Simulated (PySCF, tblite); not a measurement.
# C4H7NO: tautomers, NMR shifts, electronic excitations, part 2 of 4

tblite 0.8.0 and PySCF 2.14.0. Atoms count from 0.

## (12) Harmonic vibrations (C4H7NO, C=C(C)C(=N)O): PBE0-D3(BJ)/def2-SVP

Job settings and geometry (Å):

```
{"job": {"xc": "PBE0", "basis": "def2-SVP", "d3": "d3bj", "grid": 2, "kind": "hessian"}, "charge": 0, "multiplicity": 1}
C     -0.563733     0.518102     1.450870
C     -0.308389     0.081604     0.211231
C     -1.379044    -0.274850    -0.773783
C      1.105304    -0.046263    -0.250622
N      2.145556    -0.277672     0.438697
O      1.218175     0.105869    -1.580525
H      0.239461     0.811320     2.132035
H     -1.588922     0.613538     1.816630
H     -1.302372     0.359828    -1.669403
H     -2.377937    -0.153951    -0.333590
H     -1.268794    -1.315284    -1.118634
H      1.912041    -0.410001     1.421649
H      2.160585    -0.009294    -1.775403
```

The program printed:

```text
coarse grid: 10832 points
cycle   1  E = -285.9256445178  dE =  7.490e-01  |g| = 6.662e-01  |ddm| = 3.768e+00
cycle   2  E = -285.8558553471  dE =  6.979e-02  |g| = 9.045e-01  |ddm| = 1.436e+00
cycle   3  E = -286.0148782581  dE = -1.590e-01  |g| = 1.098e-01  |ddm| = 8.691e-01
cycle   4  E = -286.0172509108  dE = -2.373e-03  |g| = 5.384e-02  |ddm| = 1.588e-01
cycle   5  E = -286.0178470679  dE = -5.962e-04  |g| = 1.622e-02  |ddm| = 5.804e-02
cycle   6  E = -286.0179052712  dE = -5.820e-05  |g| = 2.560e-03  |ddm| = 1.754e-02
cycle   7  E = -286.0179065475  dE = -1.276e-06  |g| = 9.453e-04  |ddm| = 3.315e-03
final grid: 104640 points
cycle   8  E = -286.0604374266  dE = -2.447e-05  |g| = 9.023e-03  |ddm| = 3.032e-02
cycle   9  E = -286.0604179370  dE =  1.949e-05  |g| = 1.332e-02  |ddm| = 2.031e-02
cycle  10  E = -286.0604553969  dE = -3.746e-05  |g| = 2.026e-03  |ddm| = 1.275e-02
cycle  11  E = -286.0604563821  dE = -9.852e-07  |g| = 3.374e-04  |ddm| = 2.187e-03
cycle  12  E = -286.0604564029  dE = -2.084e-08  |g| = 1.249e-04  |ddm| = 4.167e-04
cycle  13  E = -286.0604564061  dE = -3.192e-09  |g| = 4.261e-05  |ddm| = 1.383e-04
cycle  14  E = -286.0604564066  dE = -4.375e-10  |g| = 1.227e-05  |ddm| = 5.443e-05
cycle  15  E = -286.0604564066  dE = -3.740e-11  |g| = 2.860e-06  |ddm| = 1.333e-05
converged SCF energy = -286.0604564066

mode    cm-1
  1      60.8
  2     187.4
  3     273.8
  4     332.1
  5     387.4
  6     535.1
  7     549.2
  8     596.4
  9     681.2
 10     785.3
 11     809.7
 12     848.3
 13     942.1
 14     955.2
 15    1012.5
 16    1055.2
 17    1099.2
 18    1252.3
 19    1272.5
 20    1385.8
 21    1416.4
 22    1441.5
 23    1448.8
 24    1472.2
 25    1740.0
 26    1783.7
 27    3061.6
 28    3147.1
 29    3170.0
 30    3177.7
 31    3271.9
 32    3583.8
 33    3808.5
ZPE 284.379  H(298)-E 303.978  G(298)-E 206.104 kJ/mol  S 328.27 J/(mol K)
```

It took 4 min on 1 thread of Arm Neoverse V1, shared host; peak memory 1.7 GiB.

Zero-point energy 284.38 kJ/mol (xTB gave 274.04).

## (13) Single point (C4H7NO, C=C(C)C(=N)O): wB97X-D3(BJ)/def2-TZVP

Geometry: PBE0-D3(BJ)/def2-SVP.

The job, as its differences from that of step 12:

```diff
@@ -1,2 +1,2 @@
-{"job": {"xc": "PBE0", "basis": "def2-SVP", "d3": "d3bj", "grid": 2, "kind": "hessian"}, "charge": 0, "multiplicity": 1}
+{"job": {"kind": "sp", "xc": "wB97X", "basis": "def2-TZVP", "d3": "d3bj", "grid": 2}, "charge": 0, "multiplicity": 1}
 C     -0.563733     0.518102     1.450870
```

The program printed:

```text
coarse grid: 10832 points
cycle   1  E = -286.7320885312  dE =  9.876e-01  |g| = 6.813e-01  |ddm| = 2.665e+00
cycle   2  E = -286.7443282587  dE = -1.224e-02  |g| = 7.038e-01  |ddm| = 9.292e-01
cycle   3  E = -286.8285494378  dE = -8.422e-02  |g| = 5.111e-02  |ddm| = 4.156e-01
cycle   4  E = -286.8291359687  dE = -5.865e-04  |g| = 3.335e-02  |ddm| = 7.958e-02
cycle   5  E = -286.8293728217  dE = -2.369e-04  |g| = 1.104e-02  |ddm| = 3.239e-02
cycle   6  E = -286.8294029217  dE = -3.010e-05  |g| = 3.277e-03  |ddm| = 1.344e-02
cycle   7  E = -286.8294060774  dE = -3.156e-06  |g| = 9.946e-04  |ddm| = 5.197e-03
final grid: 104640 points
cycle   8  E = -286.8146175459  dE = -5.181e-05  |g| = 4.253e-03  |ddm| = 4.776e-02
cycle   9  E = -286.8146181463  dE = -6.004e-07  |g| = 4.025e-03  |ddm| = 6.528e-03
cycle  10  E = -286.8146208866  dE = -2.740e-06  |g| = 5.679e-04  |ddm| = 2.608e-03
cycle  11  E = -286.8146209418  dE = -5.516e-08  |g| = 2.409e-04  |ddm| = 6.393e-04
cycle  12  E = -286.8146209560  dE = -1.424e-08  |g| = 6.919e-05  |ddm| = 2.520e-04
cycle  13  E = -286.8146209572  dE = -1.207e-09  |g| = 2.136e-05  |ddm| = 8.559e-05
converged SCF energy = -286.8146209572
```

Run time: 14 s. Hardware: 1 thread of Arm Neoverse V1, shared host; peak memory 0.78 GiB.

## (14) Single point (C₄H₇NO, C=C(C)C(=N)O): wB97X-D3(BJ)/def2-TZVP in cyclohexane

Geometry: PBE0-D3(BJ)/def2-SVP.

The job, as its differences from that of step 13:

```diff
@@ -1,2 +1,2 @@
-{"job": {"kind": "sp", "xc": "wB97X", "basis": "def2-TZVP", "d3": "d3bj", "grid": 2}, "charge": 0, "multiplicity": 1}
+{"job": {"kind": "sp", "xc": "wB97X", "basis": "def2-TZVP", "d3": "d3bj", "grid": 2, "solvent": "cyclohexane"}, "charge": 0, "multiplicity": 1}
 C     -0.563733     0.518102     1.450870
```

The program printed:

```text
final grid: 104640 points
cycle   1  E = -286.8189671733  dE = -1.494e-04  |g| = 9.054e-03  |ddm| = 9.905e-02
cycle   2  E = -286.8189784460  dE = -1.127e-05  |g| = 8.040e-03  |ddm| = 2.133e-02
cycle   3  E = -286.8189916367  dE = -1.319e-05  |g| = 1.601e-03  |ddm| = 6.502e-03
cycle   4  E = -286.8189925972  dE = -9.605e-07  |g| = 7.790e-04  |ddm| = 4.562e-03
cycle   5  E = -286.8189928116  dE = -2.144e-07  |g| = 2.357e-04  |ddm| = 2.037e-03
cycle   6  E = -286.8189928335  dE = -2.189e-08  |g| = 8.000e-05  |ddm| = 6.696e-04
cycle   7  E = -286.8189928370  dE = -3.554e-09  |g| = 2.460e-05  |ddm| = 3.229e-04
converged SCF energy = -286.8189928370
```

Wall time 12 s (1 thread of Arm Neoverse V1, shared host); peak memory 0.82 GiB.

## (15) Single point (C₄H₇NO, C=C(C)C(=N)O): wB97X-D3(BJ)/def2-TZVP in acetonitrile

Geometry: PBE0-D3(BJ)/def2-SVP.

The job, as its differences from that of step 14:

```diff
@@ -1,2 +1,2 @@
-{"job": {"kind": "sp", "xc": "wB97X", "basis": "def2-TZVP", "d3": "d3bj", "grid": 2, "solvent": "cyclohexane"}, "charge": 0, "multiplicity": 1}
+{"job": {"kind": "sp", "xc": "wB97X", "basis": "def2-TZVP", "d3": "d3bj", "grid": 2, "solvent": "acetonitrile"}, "charge": 0, "multiplicity": 1}
 C     -0.563733     0.518102     1.450870
```

The program printed:

```text
final grid: 104640 points
cycle   1  E = -286.8253789753  dE = -8.757e-04  |g| = 2.017e-02  |ddm| = 2.290e-01
cycle   2  E = -286.8254735373  dE = -9.456e-05  |g| = 1.600e-02  |ddm| = 5.904e-02
cycle   3  E = -286.8255298518  dE = -5.631e-05  |g| = 4.332e-03  |ddm| = 1.522e-02
cycle   4  E = -286.8255390321  dE = -9.180e-06  |g| = 1.872e-03  |ddm| = 1.551e-02
cycle   5  E = -286.8255404532  dE = -1.421e-06  |g| = 6.160e-04  |ddm| = 5.182e-03
cycle   6  E = -286.8255406314  dE = -1.781e-07  |g| = 2.340e-04  |ddm| = 1.747e-03
cycle   7  E = -286.8255406676  dE = -3.621e-08  |g| = 7.543e-05  |ddm| = 9.214e-04
cycle   8  E = -286.8255406711  dE = -3.537e-09  |g| = 2.454e-05  |ddm| = 2.617e-04
converged SCF energy = -286.8255406711
```

Wall time 13 s (1 thread of Arm Neoverse V1, shared host); peak memory 0.82 GiB.

## (16) Tautomers: wB97X-D3(BJ)/def2-TZVP

This step combines the energies above: geometries from PBE0-D3(BJ)/def2-SVP, zero-point and thermal terms from PBE0-D3(BJ)/def2-SVP.

Job settings and geometry (Å):

```
{"job": {"kind": "ta", "tautomers": ["C=C(C)C(=N)O"], "geom": {"xc": "PBE0", "basis": "def2-SVP", "d3": "d3bj", "grid": 1}, "hess": 1, "level": {"xc": "wB97X", "basis": "def2-TZVP", "d3": "d3bj", "solvents": ["cyclohexane", "acetonitrile"]}}, "charge": 0, "multiplicity": 1}
C     -0.074883     1.417072     0.565838
C     -0.325879     0.224723     0.010233
C     -1.573826    -0.099611    -0.744856
C      0.611722    -0.940169     0.189133
N      1.926220    -0.634598     0.362658
O      0.199783    -2.083860     0.189397
H      0.820071     1.597631     1.166649
H     -0.780798     2.246489     0.469431
H     -2.273838     0.746203    -0.751966
H     -2.055959    -0.977543    -0.289953
H     -1.343609    -0.380305    -1.785169
H      2.577149    -1.404022     0.448262
H      2.284907     0.284094     0.150281
```

Output (the driver's rows laid out field by field):

```text
tautomers, wB97X-D3(BJ)/def2-TZVP // PBE0-D3(BJ)/def2-SVP

row 1
  formula                 C4H7NO
  charge                  0
  multiplicity            1
  smiles                  C=C(C)C(N)=O
  kept                    yes
  pieces                  1
  point_group             C1
  electronic              0.0
  enthalpy                0.0
  free_energy             0.0
  solution                cyclohexane 0.0, acetonitrile 0.0
  share_gas               1.0
  share_solution          cyclohexane 1.0, acetonitrile 1.0

row 2
  formula                 C4H7NO
  charge                  0
  multiplicity            1
  smiles                  C=C(C)C(=N)O
  kept                    yes
  pieces                  1
  point_group             C1
  electronic              57.01
  enthalpy                57.52
  free_energy             59.15
  solution                cyclohexane 62.17, acetonitrile 67.17
  share_gas               4.339e-11
  share_solution          cyclohexane 1.283e-11, acetonitrile 1.707e-12
```

Wall time 10 min (1 thread of Arm Neoverse V1, shared host); peak memory 0.82 GiB.

Energies above the first form (kJ/mol, gas phase, 298 K for the thermal columns):

| no. | tautomer | electronic | enthalpy | free energy |
| --- | --- | --- | --- | --- |
| form 0 | C=C(C)C(N)=O | 0.0 | 0.0 | 0.0 |
| form 1 | C=C(C)C(=N)O | 57.0 | 57.5 | 59.1 |

Free energies in a continuum (kJ/mol, same sign): acetonitrile: form 0 0.0, form 1 67.2; cyclohexane: form 0 0.0, form 1 62.2.

Shares at 298 K in the gas phase: 0: 100 %, 1: 0 %.

## (17) NMR shifts: GIAO PBE0/pcSseg-1

The job, as its differences from that of step 16:

```diff
@@ -1,2 +1,2 @@
-{"job": {"kind": "ta", "tautomers": ["C=C(C)C(=N)O"], "geom": {"xc": "PBE0", "basis": "def2-SVP", "d3": "d3bj", "grid": 1}, "hess": 1, "level": {"xc": "wB97X", "basis": "def2-TZVP", "d3": "d3bj", "solvents": ["cyclohexane", "acetonitrile"]}}, "charge": 0, "multiplicity": 1}
+{"job": {"kind": "nmr", "xc": "PBE0", "basis": "pcSseg-1", "pop": false}, "charge": 0, "multiplicity": 1}
 C     -0.074883     1.417072     0.565838
```

Level: GIAO PBE0/pcSseg-1 NMR shielding, non-relativistic, gas phase.

The program printed:

```text
coarse grid: 10832 points
cycle   1  E = -286.0616954328  dE =  8.424e-01  |g| = 8.427e-01  |ddm| = 3.194e+00
cycle   2  E = -285.5768758443  dE =  4.848e-01  |g| = 1.763e+00  |ddm| = 2.576e+00
cycle   3  E = -286.1964026636  dE = -6.195e-01  |g| = 2.231e-01  |ddm| = 2.033e+00
cycle   4  E = -286.2066450935  dE = -1.024e-02  |g| = 7.648e-02  |ddm| = 2.214e-01
cycle   5  E = -286.2077158495  dE = -1.071e-03  |g| = 2.533e-02  |ddm| = 5.954e-02
cycle   6  E = -286.2078615886  dE = -1.457e-04  |g| = 6.737e-03  |ddm| = 2.512e-02
cycle   7  E = -286.2078712338  dE = -9.645e-06  |g| = 2.678e-03  |ddm| = 6.648e-03
final grid: 104640 points
cycle   8  E = -286.2524259188  dE = -6.360e-06  |g| = 1.463e-02  |ddm| = 2.897e-02
cycle   9  E = -286.2523095801  dE =  1.163e-04  |g| = 2.865e-02  |ddm| = 3.246e-02
cycle  10  E = -286.2524677285  dE = -1.581e-04  |g| = 2.417e-03  |ddm| = 2.289e-02
cycle  11  E = -286.2524689507  dE = -1.222e-06  |g| = 3.115e-04  |ddm| = 2.007e-03
cycle  12  E = -286.2524689660  dE = -1.536e-08  |g| = 1.850e-04  |ddm| = 3.532e-04
cycle  13  E = -286.2524689744  dE = -8.424e-09  |g| = 4.473e-05  |ddm| = 1.853e-04
cycle  14  E = -286.2524689749  dE = -4.530e-10  |g| = 1.278e-05  |ddm| = 4.750e-05
converged SCF energy = -286.2524689749

GIAO shielding tensors (ppm)
atom      isotropic    diamagn.    paramagn.     s11        s22        s33       span
  0 C       61.672     254.217    -192.544    -48.265     81.686    151.596    199.861
  1 C       31.655     262.786    -231.131    -84.460     35.144    144.281    228.741
  2 C      162.705     245.024     -82.319    152.346    153.567    182.201     29.855
  3 C       15.019     245.229    -230.210    -76.248     26.360     94.946    171.194
  4 N      156.379     324.334    -167.955     68.720    158.254    242.165    173.446
  5 O      -90.006     401.229    -491.236   -397.228   -213.176    340.385    737.612
  6 H       25.673      31.863      -6.191     22.696     24.681     29.641      6.945
  7 H       25.713      30.697      -4.984     23.294     24.518     29.327      6.033
  8 H       29.760      29.346       0.414     25.977     28.766     34.537      8.559
  9 H       28.532      28.494       0.038     24.011     27.727     33.860      9.849
 10 H       29.523      28.557       0.966     26.028     27.563     34.980      8.952
 11 H       27.079      30.345      -3.266     22.973     23.376     34.888     11.915
 12 H       26.359      33.791      -7.433     21.383     26.075     31.617     10.234
```

Wall time 10 s (1 thread of Arm Neoverse V1, shared host); peak memory 0.73 GiB.

Shifts follow as δ = σ(reference) − σ, with reference shieldings (ppm) from runs at the same level and on the same kind of geometry: ¹H TMS 31.27, ¹³C TMS 184.4, ¹⁵N NH3 265.7, ¹⁷O H2O 334.6. The references are single molecules in the gas phase, so shifts against H2O, NH3, PH3, H3PO4 or CFCl3 are not on the usual liquid scales and can be off by tens of ppm. Atoms listed in one row are averaged.

| atoms | environment | σ (ppm) | δ (ppm) | δ scaled to CDCl3 |
| --- | --- | --- | --- | --- |
| C3 | amide carbonyl carbon | 15.0 | 169.4 | 164.0 |
| C1 | α carbon of a C=C–C=O unit | 31.7 | 152.8 | 147.8 |
| C0 | β carbon of a C=C–C=O unit | 61.7 | 122.7 | 118.7 |
| C2 | allylic methyl carbon | 162.7 | 21.7 | 20.6 |
| H6 | hydrogen on a β carbon of a C=C–C=O unit | 25.67 | 5.59 | 5.52 |
| H7 | hydrogen on a β carbon of a C=C–C=O unit | 25.71 | 5.55 | 5.48 |
| H12 | hydrogen on an amide-type nitrogen | 26.36 | 4.91 | – |
| H11 | hydrogen on an amide-type nitrogen | 27.08 | 4.19 | – |
| H8, H9, H10 | hydrogen on an allylic methyl carbon | 29.27 | 1.99 | 2.11 |
| N4 | amide-type nitrogen | 156.4 | 109.3 | – |
| O5 | amide-type carbonyl oxygen | -90.0 | 424.6 | – |

The scaled column applies a straight-line fit of computed shieldings to shifts measured in CDCl3 (root-mean-square error 0.21 ppm for H, 2.0 ppm for C).

## (18) NMR shifts (C₄H₇NO, C=C(C)C(=N)O): GIAO PBE0/pcSseg-1

Job settings and geometry (Å):

```
{"job": {"kind": "nmr", "xc": "PBE0", "basis": "pcSseg-1", "pop": false}, "charge": 0, "multiplicity": 1}
C     -0.563733     0.518102     1.450870
C     -0.308389     0.081604     0.211231
C     -1.379044    -0.274850    -0.773783
C      1.105304    -0.046263    -0.250622
N      2.145556    -0.277672     0.438697
O      1.218175     0.105869    -1.580525
H      0.239461     0.811320     2.132035
H     -1.588922     0.613538     1.816630
H     -1.302372     0.359828    -1.669403
H     -2.377937    -0.153951    -0.333590
H     -1.268794    -1.315284    -1.118634
H      1.912041    -0.410001     1.421649
H      2.160585    -0.009294    -1.775403
```

Method: GIAO PBE0/pcSseg-1 NMR shielding, non-relativistic, gas phase.

The program printed:

```text
coarse grid: 10832 points
cycle   1  E = -286.0934391851  dE =  7.911e-01  |g| = 6.789e-01  |ddm| = 3.211e+00
cycle   2  E = -286.0229488214  dE =  7.049e-02  |g| = 9.295e-01  |ddm| = 1.143e+00
cycle   3  E = -286.1829210048  dE = -1.600e-01  |g| = 1.095e-01  |ddm| = 6.726e-01
cycle   4  E = -286.1851613368  dE = -2.240e-03  |g| = 5.554e-02  |ddm| = 1.345e-01
cycle   5  E = -286.1857800726  dE = -6.187e-04  |g| = 1.746e-02  |ddm| = 5.249e-02
cycle   6  E = -286.1858425796  dE = -6.251e-05  |g| = 2.683e-03  |ddm| = 1.448e-02
cycle   7  E = -286.1858439246  dE = -1.345e-06  |g| = 9.658e-04  |ddm| = 2.742e-03
final grid: 104640 points
cycle   8  E = -286.2292839185  dE = -2.688e-05  |g| = 9.852e-03  |ddm| = 2.800e-02
cycle   9  E = -286.2292607507  dE =  2.317e-05  |g| = 1.475e-02  |ddm| = 1.775e-02
cycle  10  E = -286.2293037038  dE = -4.295e-05  |g| = 2.152e-03  |ddm| = 1.091e-02
cycle  11  E = -286.2293047642  dE = -1.060e-06  |g| = 3.663e-04  |ddm| = 1.918e-03
cycle  12  E = -286.2293047862  dE = -2.200e-08  |g| = 1.602e-04  |ddm| = 3.934e-04
cycle  13  E = -286.2293047914  dE = -5.172e-09  |g| = 4.514e-05  |ddm| = 1.420e-04
cycle  14  E = -286.2293047918  dE = -4.652e-10  |g| = 1.443e-05  |ddm| = 5.047e-05
converged SCF energy = -286.2293047918

GIAO shielding tensors (ppm)
atom      isotropic    diamagn.    paramagn.     s11        s22        s33       span
  0 C       58.538     253.444    -194.906    -50.869     75.455    151.027    201.896
  1 C       36.272     261.347    -225.075    -82.854     42.582    149.090    231.944
  2 C      162.443     245.086     -82.643    150.480    154.255    182.593     32.114
  3 C       12.489     247.659    -235.169   -104.902     47.855     94.515    199.417
  4 N       27.778     329.807    -302.029   -192.582     63.310    212.607    405.189
  5 O      172.484     390.744    -218.260     69.652    184.753    263.046    193.395
  6 H       25.578      31.869      -6.291     22.382     24.712     29.640      7.257
  7 H       25.819      30.560      -4.741     23.253     24.702     29.502      6.249
  8 H       28.931      28.326       0.605     24.594     28.153     34.045      9.451
  9 H       29.555      29.278       0.276     25.575     28.546     34.544      8.969
 10 H       29.395      28.397       0.998     25.841     27.662     34.683      8.842
 11 H       23.687      36.187     -12.500     19.711     23.501     27.849      8.138
 12 H       25.933      30.576      -4.643     21.112     22.510     34.177     13.066
```

Wall time 11 s (1 thread of Arm Neoverse V1, shared host); peak memory 0.73 GiB.

The references, computed at this level on geometries of the same kind, shield at (ppm): ¹H TMS 31.27, ¹³C TMS 184.4, ¹⁵N NH3 265.7, ¹⁷O H2O 334.6. Their shielding less the atom's gives the shift. The references are single molecules in the gas phase, so shifts against H2O, NH3, PH3, H3PO4 or CFCl3 are not on the usual liquid scales and can be off by tens of ppm. Atoms listed in one row are averaged.

| atoms | environment | σ (ppm) | δ (ppm) | δ scaled to CDCl3 |
| --- | --- | --- | --- | --- |
| C3 | C=N carbon | 12.5 | 171.9 | 166.4 |
| C1 | fully substituted alkene carbon | 36.3 | 148.1 | 143.3 |
| C0 | terminal =CH2 carbon | 58.5 | 125.9 | 121.7 |
| C2 | allylic methyl carbon | 162.4 | 22.0 | 20.8 |
| H11 | hydrogen on an imine nitrogen | 23.69 | 7.58 | – |
| H6 | hydrogen on a terminal =CH2 carbon | 25.58 | 5.69 | 5.61 |
| H7 | hydrogen on a terminal =CH2 carbon | 25.82 | 5.45 | 5.38 |
| H12 | hydrogen on an oxygen bonded to C | 25.93 | 5.33 | – |
| H8, H9, H10 | hydrogen on an allylic methyl carbon | 29.29 | 1.97 | 2.09 |
| N4 | imine nitrogen | 27.8 | 237.9 | – |
| O5 | oxygen bonded to C, H | 172.5 | 162.1 | – |

The scaled column applies a straight-line fit of computed shieldings to shifts measured in CDCl3 (root-mean-square error 0.21 ppm for H, 2.0 ppm for C).

[end of part 2 of 4]
